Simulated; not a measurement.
ClNO, relaxed with RKS PBE0-D4/def2-TZVP from a GFN2-xTB geometry. The force threshold is 0.005 eV/Å; the program also tests the step.

Charge 0, multiplicity 1.

Start:

```xyz
3

Cl    1.272   -0.887   -0.020
N    -0.566   -0.071    0.263
O    -0.706    0.958   -0.243
```

| step | energy (eV) | largest force (eV/Å) | largest move (Å) |
| --- | --- | --- | --- |
| 1 | -16051.0599 | 3.559 | 0.000 |
| 2 | -16051.1497 | 0.349 | 0.041 |
| 3 | -16051.1547 | 0.275 | 0.013 |
| 4 | -16051.1560 | 0.126 | 0.009 |
| 5 | -16051.1562 | 0.001 | 0.003 |

End:

```xyz
3

Cl    1.221   -0.852   -0.019
N    -0.541   -0.076    0.256
O    -0.680    0.928   -0.236
```

Hardware: 2 threads of an AMD EPYC 7R13 on a shared host. Wall time 4.4 s, peak host memory 0.18 GiB.
